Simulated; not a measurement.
CF$_{3}$− (`F[C-](F)F`), relaxed with RKS PBE0-D4/def2-TZVPD from a GFN2-xTB geometry. The force threshold is 0.005 eV/Å; the program also tests the step.

Charge -1, multiplicity 1.

Start:

```xyz
4

F     0.644    0.816   -0.759
C    -0.219   -0.254   -0.355
F    -1.068    0.419    0.585
F     0.643   -0.981    0.529
```

```
step  energy (eV)  largest force (eV/Å)  largest move (Å)
   1   -9182.4078                 0.546             0.000
   2   -9182.4199                 0.596             0.022
   3   -9182.4255                 0.012             0.013
   4   -9182.4255                 0.001             0.000
```

End:

```xyz
4

F     0.636    0.806   -0.743
C    -0.223   -0.258   -0.360
F    -1.048    0.415    0.579
F     0.635   -0.963    0.525
```

Hardware: 2 threads of a server CPU on a shared host. Wall time 9.5 s, peak host memory 0.26 GiB.
